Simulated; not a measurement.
Input file for the program: R-wB97M-V/def2-TZVPPD on CH4O (SMILES CO) with ghost functions, monomers drawn apart or pushed together. Files ending in .json are basis or fitting sets from the Basis Set Exchange.

Input:
```yaml
crystal:
  periodic: [false, false, false]
  atoms:
    - {symbol: C, position_ang: [-0.09214176, -0.36247735, 4.23615585]}
    - {symbol: O, position_ang: [-0.19244839, 0.68399744, 3.26443959]}
    - {symbol: H, position_ang: [0.26201462, 0.02575261, 5.19340780]}
    - {symbol: H, position_ang: [0.63641538, -1.07355504, 3.85276658]}
    - {symbol: H, position_ang: [-1.04758355, -0.87365057, 4.37588434]}
    - {symbol: H, position_ang: [-0.84197381, 1.33341481, 3.55249288]}
basis:
  gaussian:
    orbitals: def2-TZVPPD.json
    ghost_atoms:
      - {symbol: C, position_ang: [-0.11277620, -0.62852428, -0.25597982]}
      - {symbol: N, position_ang: [-0.13684190, -0.18249042, 0.81773471]}
      - {symbol: H, position_ang: [-0.16687266, 0.19862720, 1.76612103]}
hamiltonian:
  xc: {name: wB97M-V}
scf: {lower_state_search: off}
```

It printed:

```
WARN dft: RAYON_NUM_THREADS=1 ignored (pool sized by the plan → 1); use --threads N
Functional definition: wB97M-V
these checks for a lower state are left out or cut short: stability, starts, cluster_reference, orbital_swaps, neighbouring_geometries, increment
integrals: 0.15 GiB planned
979 factors; their error is unknown
integrals: 0.19 GiB planned
311 factors; integrals over basis functions are off by at most 4.0e-5 eV
mean field: 1.41 GiB planned
mean field evaluation 1: about -3145.9472 eV, gradient 4.1e1 eV
mean field evaluation 2: about -3146.0786 eV, gradient 4.2e1 eV
mean field evaluation 4: about -3148.8963 eV, gradient 1.3e0 eV
mean field evaluation 8: about -3148.8912 eV, gradient 4.7e-1 eV
mean field evaluation 16: about -3148.8914 eV, gradient 7.1e-6 eV
mean field -3148.89140863 eV, -115.7196248719 hartree, gradient 7.1e-6 eV, S^2 0.000000; 0 other end points of the search recorded, 0 dependent functions left out
reference -3148.89145588 eV, -115.7196266084 hartree; 9, 9 occupied and 227, 227 virtual orbitals, 979 factors
Total energy: -3148.89145588 eV, -115.7196266084 hartree
Checks for a lower state left out: stability, starts, cluster_reference, orbital_swaps, neighbouring_geometries, increment
```

Self-consistency was reached.

Cost: roughly 9 core-seconds.
